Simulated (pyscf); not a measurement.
`[CH3][Ga]([OH])[OH]` → `[CH3][Ga]=[O]` + `[OH2]`, an elimination (singlet surface; Ga–O, H–O broken, H–O formed). Optimised with ωB97X-D3(BJ)/def2-SVP in PySCF. MP2 and CC: frozen core, UHF for open shells. ΔMP2 is the change of the MP2 total energy from the triple- to the quadruple-zeta basis. Energies in kcal/mol from the reactant's lowest structure found, which keeps one small imaginary mode (29 cm⁻¹) and so isn't quite a minimum.

Small-basis levels: PySCF, no dispersion term, spherical d functions. Cost: rough CPU time at the saddle relative to B3LYP/6-31G*+LANL2DZ, from one job on a shared machine.

```
level                             barrier  reaction energy  cost
--------------------------------  -------  ---------------  ----
HF/3-21G                             67.2            +99.5   0.1
MP2/6-31G*+LANL2DZ                   49.2            +60.6   0.1
BP86/6-31G*+LANL2DZ                  41.8            +59.8     1
B3LYP/STO-3G                          8.6            +17.4   0.8
B3LYP/3-21G                          45.4            +81.7     1
B3LYP/LANL2DZ                        49.8            +68.5   0.8
M06-2X/6-31G*+LANL2DZ                52.0            +72.0     2
B3LYP/6-311+G**+LANL2DZ                 ?            +62.1     2
PBE/def2-SVP                            ?            +56.3     3
CCSD(T)/def2-TZVPP + ΔMP2(QZVPP)        ?            +59.0     –
```

Problem. Some entries are withheld; supply them.

Solution. 
- B3LYP/6-311+G**+LANL2DZ, barrier: 50.6
- PBE/def2-SVP, barrier: 36.9
- CCSD(T)/def2-TZVPP + ΔMP2(QZVPP), barrier: 47.9

Against the last row the barrier runs from -39.3 (B3LYP/STO-3G) to +19.3 kcal/mol (HF/3-21G). CCSD(T)/def2-TZVPP + ΔMP2(QZVPP) has limits of its own. On the product side the descent ends in an adduct with a Ga–O contact, 15.1 kcal/mol under the separated species and 1.1 kcal/mol under the saddle at ωB97X-D3(BJ)/def2-TZVP. At CCSD(T) the saddle lies under the separated products, which points to a path from their complex (located at ωB97X-D3(BJ) alone), and parting the products costs more than the saddle. What is counted as broken (Ga–O) persists as a longer contact in the product adduct; parting that adduct is a step of its own. One saddle was located; it need not be the lowest between these sides. The CCSD(T) − MP2 part came from the unnamed code, without density fitting, on the same reference. The frozen core leaves the outer d or s,p core shells of the metals and heavy elements correlated in the MP2 and CC values, and def2-TZVPP describes them poorly, which can shift differences by a few kcal/mol. In the def2 sets elements up to Kr have no core potential.
